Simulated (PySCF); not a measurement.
Isomers of C5H9F, mass 88.069 u with the commonest isotopes. Theory: PBE0-D3(BJ)/def2-SVP geometry optimisation, gas phase (PySCF). One conformer each, none proved a minimum here; rigid rotors.

**Question.** Order these by out-of-plane moment Σ m c² = (Ia + Ib − Ic)/2, smallest first.
A. `[F:1][CH:2]1[CH2:3][CH2:4][CH2:5][CH2:6]1` with F1–C2–C3–C4 76°, C2–C3–C4–C5 24°, C3–C4–C5–C6 0°, C4–C5–C6–C2 -25°
B. `[CH2:1]=[C:2]([CH3:3])[CH2:4][CH2:5][F:6]` with C1–C2–C4–C5 -109°, C2–C4–C5–F6 -68°
C. `[CH3:1][CH:2]([CH3:3])/[CH:4]=[CH:5]/[F:6]` with C1–C2–C4–C5 118°
D. `[CH3:1]/[CH:2]=[C:3](\[CH3:4])[CH2:5][F:6]` with C2–C3–C5–F6 -2°

**Answer.** D (4.76 u·Å²), C (14.29 u·Å²), B (15.96 u·Å²), A (33.45 u·Å²).

**Question.** Order these by radius of gyration √(Σ m r²/M), largest first.
A. `[CH3:1]/[CH:2]=[C:3](\[CH3:4])[CH2:5][F:6]` with C2–C3–C5–F6 -2°
B. `[CH2:1]=[C:2]([CH3:3])[CH2:4][CH2:5][F:6]` with C1–C2–C4–C5 -109°, C2–C4–C5–F6 -68°
C. `[CH3:1][CH:2]([CH3:3])/[CH:4]=[CH:5]/[F:6]` with C1–C2–C4–C5 118°
D. `[F:1][CH:2]1[CH2:3][CH2:4][CH2:5][CH2:6]1` with F1–C2–C3–C4 76°, C2–C3–C4–C5 24°, C3–C4–C5–C6 0°, C4–C5–C6–C2 -25°

**Answer.** C (1.998 Å), A (1.850 Å), B (1.787 Å), D (1.532 Å).

**Question.** Order these by rotational constant C, largest first.
A. `[CH2:1]=[C:2]([CH3:3])[CH2:4][CH2:5][F:6]` with C1–C2–C4–C5 -109°, C2–C4–C5–F6 -68°
B. `[F:1][CH:2]1[CH2:3][CH2:4][CH2:5][CH2:6]1` with F1–C2–C3–C4 76°, C2–C3–C4–C5 24°, C3–C4–C5–C6 0°, C4–C5–C6–C2 -25°
C. `[CH3:1][CH:2]([CH3:3])/[CH:4]=[CH:5]/[F:6]` with C1–C2–C4–C5 118°
D. `[CH3:1]/[CH:2]=[C:3](\[CH3:4])[CH2:5][F:6]` with C2–C3–C5–F6 -2°

**Answer.** B (2918 MHz), A (1906 MHz), D (1703 MHz), C (1498 MHz).

| SMILES | point group | Ia (u·Å²) | Ib (u·Å²) | Ic (u·Å²) | κ | μa (D) | μb (D) | μc (D) |
| --- | --- | --- | --- | --- | --- | --- | --- | --- |
| C=C(C)CCF | C1 | 86.92 | 210.12 | 265.13 | -0.74 | 0.27 | 1.20 | 0.22 |
| FC1CCCC1 | Cs | 100.08 | 139.99 | 173.17 | -0.35 | 1.06 | 0.00 | 1.31 |
| CC(C)/C=C/F | Cs | 68.68 | 297.30 | 337.39 | -0.93 | 1.44 | 0.00 | 0.65 |
| C/C=C(\C)CF | near Cs | 101.69 | 204.64 | 296.82 | -0.53 | 0.94 | 1.49 | 0.03 |

Time and hardware: 4 timed runs behind this (PBE0-D3(BJ)/def2-SVP geometry optimisation; inputs of 15 atoms) took 28 to 51 s of wall time each, on one thread of various AMD EPYC, Arm Neoverse and Intel Xeon processors (where recorded). Some hosts were shared, so the times are rough.
